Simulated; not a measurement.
The input, for the program:

```yaml
crystal:
  periodic: [false, false, false]
  atoms:
    - {symbol: B, position_ang: [0.106092, -0.841884, 1.725439]}
    - {symbol: P, position_ang: [-0.058782, 0.593949, 0.568845]}
    - {symbol: S, position_ang: [0.017838, -0.262453, -1.223506]}
    - {symbol: H, position_ang: [0.100947, -0.872737, 2.935408]}
basis:
  gaussian: {orbitals: cc-pVDZ}
magnetization: {spin_polarized: false, initial_magnetization: 3}
correlation: {method: ccsd_t, electrons: outside_noble_gas}
```

```sh
$ dft run in.yaml --threads 1 --pin off --events-out ev --progress --plain --max-ram 2393MiB
```

Output:

```
561 factors; integrals over basis functions are off by at most 1.2e-3 eV
mean field evaluation 1: about -20772.6558 eV, gradient 1.1e1 eV
mean field evaluation 2: about -20772.7125 eV, gradient 1.1e1 eV
mean field evaluation 4: about -20774.0656 eV, gradient 3.2e0 eV
mean field evaluation 8: about -20774.2711 eV, gradient 8.7e-1 eV
mean field evaluation 16: about -20774.3167 eV, gradient 2.1e-5 eV
mean field evaluation 32: about -20774.3033 eV, gradient 4.7e-1 eV
mean field evaluation 64: about -20773.0084 eV, gradient 5.4e-2 eV
mean field evaluation 96: about -20772.3234 eV, gradient 2.0e-2 eV
mean field evaluation 128: about -20770.2346 eV, gradient 6.3e-1 eV
mean field evaluation 160: about -20771.4948 eV, gradient 3.0e-2 eV
mean field evaluation 192: about -20771.2071 eV, gradient 7.9e-4 eV
mean field -20774.31665745 eV, -763.4420558238 hartree, gradient 1.8e-6 eV, S^2 3.750000; 6 other end points of the search recorded, 0 dependent functions left out
mean field evaluation 224: about -20774.5611 eV, gradient 1.5e-1 eV
determinant -20774.31665745 eV, -763.4420558238 hartree, with singles and doubles -20783.14166506 eV, -763.7663688716 hartree
determinant -20773.00814350 eV, -763.3939688232 hartree, with singles and doubles -20781.30706655 eV, -763.6989486198 hartree
determinant -20772.32342922 eV, -763.3688060373 hartree, with singles and doubles -20781.16428061 eV, -763.6937013335 hartree
determinant -20771.49466477 eV, -763.3383495056 hartree, with singles and doubles -20780.03816362 eV, -763.6523172974 hartree
11 core orbitals not correlated: weight in the atoms' cores, before any rotation towards them, 1.000 or more for the frozen orbitals, at most 0.000 for the correlated occupied ones
reference -20774.31665745 eV, -763.4420558238 hartree; 9, 6 occupied and 35, 38 virtual orbitals, 561 factors
second order -7.50865033 eV of doubles, -0.14802190 eV of singles
cycle   1  -8.82505117 eV  change   -4.4e-5 eV  update   3.7e-3
cycle   2  -8.82675966 eV  change   -1.7e-3 eV  update   2.5e-3
cycle   3  -8.82733855 eV  change   -5.8e-4 eV  update   1.7e-3
cycle   4  -8.82823625 eV  change   -9.0e-4 eV  update   7.6e-4
cycle   5  -8.82958410 eV  change   -1.3e-3 eV  update   2.9e-4
cycle   6  -8.83003269 eV  change   -4.5e-4 eV  update   1.3e-4
cycle   7  -8.82995710 eV  change    7.6e-5 eV  update   4.5e-5
cycle   8  -8.82993404 eV  change    2.3e-5 eV  update   1.8e-5
cycle   9  -8.82994168 eV  change   -7.6e-6 eV  update   9.7e-6
perturbative correction -0.37434044 eV, -0.0137567574 hartree
Total energy: -20783.52093957 eV, -763.7803069528 hartree
```

The T1 diagnostic is 0.049.

For the same geometry and basis UCCSDT(Q) lies 95.6 meV lower.

Ran on 1 thread of Arm Neoverse V1, shared host: 7 s wall, 0.14 GiB peak host memory.
